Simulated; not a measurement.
## [Cl···H···SiH₂], singlet: the ladder up to RCCSDT(Q)

Geometry: a point of a hydrogen-transfer path between rigid fragments, not a stationary point.

```yaml
atoms:
  - { symbol: Cl, position_ang: [-1.4527, 0.0265, 0.0000] }
  - { symbol: H, position_ang: [0.1123, 0.0265, 0.0000] }
  - { symbol: Si, position_ang: [1.6663, 0.0265, 0.0000] }
  - { symbol: H, position_ang: [2.2784, -0.8478, 1.0900] }
  - { symbol: H, position_ang: [2.2784, -0.8478, -1.0900] }
```

Basis cc-pVDZ. Correlated methods freeze the noble-gas cores, which leaves 14 electrons in 41 orbitals. R marks a restricted (for open shells ROHF) determinant, U an unrestricted one. Active spaces: valence = (14e, 11o) chosen from the atoms' valence shells; pair = (2e, 2o) about the gap.

Full CI isn't at hand for all of this; RCCSDT(Q) serves as the reference, and is uncertain by about the last step of the cluster series. The frozen core follows each run's orbitals, which can shift R against U totals by a few meV.

Unrestricted rows (U) aren't spin-pure: their determinants' ⟨S²⟩ exceeds S(S+1) by up to 0.78, so they mix in states of higher spin.

- UHF ⟨S²⟩: 0.784
- T1 diagnostic (RCCSD): 0.0222
- largest doubles amplitude (RCCSD): 0.179

```csv
level,E − E(RCCSDT(Q)) (meV),share of correlation (%),wall time
RHF,8438,0.00,–
UHF,7844,7.04,–
RMP2,1440,82.93,–
UMP2,1614,80.87,–
CISD,1184,85.97,1.1 s
RCCSD,339,95.98,–
UCCSD,380,95.50,–
RCCSD(T),70,99.17,3.2 s
UCCSD(T),169,98.00,10 s
BCCD(T),74,99.13,0.9 s
RCCSDT,27,99.68,–
UCCSDT,39,99.54,–
UCCSDT(Q),2,99.97,63 s
CASSCF (pair space),7594,10.01,–
NEVPT2 (pair space),1163,86.22,0.78 s
MRCISD (pair space),838,90.07,–
MRCISD+Q (pair space),80,99.06,0.99 s
CASSCF (valence space),6202,26.50,–
NEVPT2 (valence space),1518,82.02,7 s
```

The correlation energy at RCCSDT(Q), counted from RHF, is -8.438 eV. That run took 13 s on 1 thread of Arm Neoverse V2, shared host.

Times hold each run's SCF and search for its determinant on a shared host, so for small cases they say little of a method's own cost; they ran on 1 thread of Arm Neoverse V2.

Natural occupations of CASSCF (valence space) about the gap: 1.999 1.984 1.976 1.972 1.800 0.202 0.026 0.023 0.017; effectively unpaired electrons, Σ n²(2−n)², 0.27.
